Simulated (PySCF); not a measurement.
# Computed spin Hamiltonian

C3H7O (doublet state).
SMILES with atom numbers: `[CH3:1][C:2]([CH3:3])[OH:4]` (hydrogens: H5, H6, H7 on C1; H8, H9, H10 on C3; H11 on O4)

Structure used (GFN2-xTB), in Å, numbered top down from 1:
```
atom  x, y, z in Å
C1    -1.132   -0.850   -0.085
C2    -0.126    0.221   -0.305
C3     1.245    0.122    0.265
O4    -0.663    1.477   -0.529
H5    -1.440   -0.918    0.966
H6    -0.726   -1.817   -0.376
H7    -2.018   -0.639   -0.678
H8     1.618   -0.894    0.155
H9     1.271    0.370    1.337
H10    1.931    0.801   -0.245
H11    0.045    2.130   -0.531
```

The hyperfine couplings belong to this conformer and change with its torsions.

Computed, not measured: UKS B3LYP, pcH-1 on C H O, non-relativistic, mean-field spin-orbit, GIAO in PySCF. The structure is a single GFN2-xTB conformer in the gas phase; no vibrational or solvent corrections. Couplings are sensitive to structure, and on GFN2-xTB geometries they can be far from those on DFT ones. The SCF solution wasn't tested for stability.

```json
{"g1, g2, g3": "2.00209, 2.00312, 2.00404", "g_iso": "2.00308", "Form of g": "rhombic: the two nearest values differ by 47 % of g3 − g1", "⟨S²⟩": "0.7536 (exact 0.7500)", "α and β electrons": "17, 16", "HOMO–LUMO gap, α and β orbitals": "4.90, 8.60 eV", "Total energy": "-193.72323 Eh"}
```

Hyperfine couplings atom by atom, in MHz; T1 to T3 are the principal values of the dipolar part; ρ(0) is the spin density at the nucleus:

| atom | isotope | a_iso | T1 | T2 | T3 | Mulliken spin population | ρ(0) (bohr⁻³) |
| --- | --- | --- | --- | --- | --- | --- | --- |
| C1 | 13C | -18.4 | -2.0 | -1.3 | 3.3 | -0.07 | -0.0163 |
| C2 | 13C | 160.1 | -78.7 | -77.4 | 156.1 | 0.85 | 0.1424 |
| C3 | 13C | -15.3 | -2.4 | -1.4 | 3.8 | -0.07 | -0.0136 |
| O4 | 17O | -19.7 | -57.8 | 27.6 | 30.2 | 0.11 | 0.0325 |
| H5 | 1H | 122.2 | -4.4 | -3.2 | 7.5 | 0.07 | 0.0273 |
| H6 | 1H | 34.0 | -5.6 | -4.4 | 10.0 | 0.01 | 0.0076 |
| H7 | 1H | 20.0 | -5.3 | -4.3 | 9.6 | 0.01 | 0.0045 |
| H8 | 1H | 16.5 | -5.8 | -4.2 | 10.0 | 0.01 | 0.0037 |
| H9 | 1H | 122.6 | -4.2 | -3.4 | 7.6 | 0.08 | 0.0274 |
| H10 | 1H | 37.6 | -5.5 | -4.3 | 9.7 | 0.01 | 0.0084 |
| H11 | 1H | -10.4 | -12.3 | -8.0 | 20.2 | 0.00 | -0.0023 |

Largest spin populations (Mulliken): C2 (+0.85), O4 (+0.11), H9 (+0.08) and H5 (+0.07). C2 is the only atom above +0.15. The angles at C2 add up to 354.5°, so it is nearly planar.

Axes: g3 points within 1° of the O4–H11 bond.

Under fast tumbling the dipolar parts average out, and these isotropic splittings remain: 6 × 1H (H5 (×6), I = 1/2, 7 lines) with 2.10 mT and 1 × 1H (H11, I = 1/2, 2 lines) with 0.37 mT.

Means are taken over nuclei equivalent by connectivity, which assumes that they swap fast. The six 1H nuclei of mean +58.8 MHz run from 16.5 to 122.6 MHz in the frozen geometry.

The 13C coupling of C2 (160.1 MHz) shows only in satellite lines or after enrichment, since that isotope makes up about 1.07 % of natural carbon.

The 17O coupling of O4 (-19.7 MHz) shows only in satellite lines or after enrichment, since that isotope makes up about 0.038 % of natural oxygen.

β density exceeds α density at some nuclei, such as C1/C3 (-0.0150) and H11 (-0.0023), spin density in bohr⁻³. In a single determinant that takes different orbitals for the two spins, that is spin polarisation.

Hardware: Arm Neoverse V2, one thread, shared host with 64 logical CPUs at a one-minute load of 26. Cost: 14 s (grids of density and orbitals included), 0.65 GiB resident at most.
